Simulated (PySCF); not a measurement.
Molecule: `InChI=1S/C6H10/c1-3-5-6-4-2/h5H,1,4,6H2,2H3`.

Atoms are numbered as in `[CH2:1]=[C:2]=[CH:3][CH2:4][CH2:5][CH3:6]`; H(Xn) means a hydrogen on atom n.

Geometry PBE0-D3(BJ)/def2-SVP throughout; GIAO in PySCF 2.14, gas phase, one conformer, non-relativistic; equivalent atoms averaged; basis pcSseg-1.

(1) How do the shifts δ (against TMS at the same level) depend on the functional? (a selection of nuclei; ppm; last column core-seconds on shared hosts with different chips, so compare them loosely; the GGAs took longer than the global hybrids here, which isn't the general rule, and the cause wasn't traced)

(2) Which nucleus among those listed moves most, in ppm?

Answers

(1) 
```
functional                    kind    C3    C1    C4    C6  H(C3)  H(C1)  H(C4)  H(C5)  H(C6)  core-s
        HF            Hartree–Fock  96.4  78.3  31.5  16.0   5.25   4.89   1.68   1.14   1.04     5.7
       LDA                     LDA  98.0  79.1  38.7  15.4   5.33   4.86   1.90   1.31   1.00      14
       PBE                     GGA  95.4  76.3  38.4  16.9   5.27   4.81   1.88   1.30   1.02      19
      BLYP                     GGA  95.9  75.4  39.9  17.7   5.21   4.72   1.88   1.31   1.05      19
      BP86                     GGA  95.3  76.3  38.2  17.0   5.26   4.81   1.88   1.30   1.02      19
      OPBE                     GGA  92.2  74.6  35.9  16.8   5.28   4.87   1.88   1.29   1.00      20
       KT2                     GGA  90.0  71.7  38.0  16.8   5.21   4.74   1.87   1.28   1.02      23
       KT3                     GGA  89.6  71.1  37.6  17.5   5.18   4.73   1.86   1.29   1.02      22
     B97-D                     GGA  92.9  73.9  38.0  17.6   5.23   4.77   1.89   1.31   1.05      23
     B3LYP           global hybrid  97.1  77.4  37.7  17.1   5.22   4.78   1.83   1.26   1.03      15
      PBE0           global hybrid  96.7  78.4  36.0  16.4   5.28   4.88   1.81   1.24   1.01      15
  mPW1PW91           global hybrid  96.7  78.5  35.8  16.6   5.26   4.87   1.81   1.23   1.01      15
      WP04           global hybrid  97.8  79.1  36.8  18.0   5.07   4.71   1.78   1.21   0.98      13
     B97-2           global hybrid  94.9  76.7  35.9  16.9   5.25   4.84   1.82   1.25   1.02      14
 BHandHLYP           global hybrid  97.8  78.9  35.2  16.5   5.23   4.84   1.76   1.21   1.03      12
 CAM-B3LYP  range-separated hybrid  98.3  79.3  36.0  16.3   5.19   4.78   1.78   1.24   1.02      17
   wB97X-D  range-separated hybrid  97.1  79.3  35.1  16.4   5.21   4.83   1.77   1.21   1.00      16
   LC-wPBE  range-separated hybrid  99.1  82.4  32.5  15.4   5.18   4.86   1.71   1.18   0.98      25
```

(2) C1 (terminal carbon of a cumulated C=C=C unit): from 71.1 ppm with KT3 to 82.4 ppm with LC-wPBE. The smallest spread is 0.08 ppm, at H(C6). Proton shifts span only some 12 ppm, so a few tenths of a ppm matter as much there as several ppm in carbon.
